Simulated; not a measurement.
System: cubic perovskite KNbO3 (cubic high-temperature phase). Method: r²SCAN+rVV10 (PAW).

Settings: plane-wave cutoff 560 eV, 8×8×8 k mesh, Fermi–Dirac smearing 0.01 eV, no spin polarisation, scalar-relativistic PAW data made under PBE.

Cell (relaxed at this level):

```
CELL_PARAMETERS angstrom
      3.98724     0.00000     0.00000
      0.00000     3.98724     0.00000
      0.00000     0.00000     3.98724
ATOMIC_POSITIONS crystal
  K  0.00000 0.00000 0.00000
  Nb 0.50000 0.50000 0.50000
  O  0.50000 0.00000 0.50000
  O  0.00000 0.50000 0.50000
  O  0.50000 0.50000 0.00000
```

### Question
Predict the bulk modulus B0, band gap, smallest direct gap on the k points sampled and pressure derivative B′ of the bulk modulus.

### Answer

bulk modulus B0: 199 GPa
band gap: 1.95 eV
smallest direct gap on the k points sampled: 2.64 eV
pressure derivative B′ of the bulk modulus: 4.5

Note: the relaxation could not lower the start's symmetry, so the cell can be a saddle point above a distorted one.

Spin–orbit coupling is not included.

The computed numbers hold no vibrational or temperature effects.

The program is an electronic-structure code.
